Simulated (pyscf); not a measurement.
Structures and frequencies: ωB97X-D3(BJ)/def2-SVP in PySCF.

**Question.** PBE/def2-TZVP puts the barrier of `[CH4]` + `[Cl][Si]([Cl])([Cl])[Cl]` → `[CH3][Si]([Cl])([Cl])[Cl]` + `[ClH]` (four-centre exchange; singlet surface; C–H, Cl–Si broken, C–Si, Cl–H formed) at 64.6 kcal/mol and the reaction energy at +19.2 kcal/mol, from the separated reactants. What do B3LYP-D3(BJ)/def2-TZVP, PBE0-D3(BJ)/def2-TZVP, ωB97M-D3(BJ)/def2-TZVP give on the same structures?

**Answer.** B3LYP-D3(BJ): ΔE‡ = 70.7 kcal/mol, ΔE = +19.3 kcal/mol; PBE0-D3(BJ): ΔE‡ = 65.7 kcal/mol, ΔE = +18.8 kcal/mol; ωB97M-D3(BJ): ΔE‡ = 70.6 kcal/mol, ΔE = +18.7 kcal/mol. PBE's barrier lies under all of them, by 1.1 to 6.2 kcal/mol. Its reaction energy matches one of them and lies within 0.5 kcal/mol of the others. One saddle was located; it need not be the lowest between these sides.
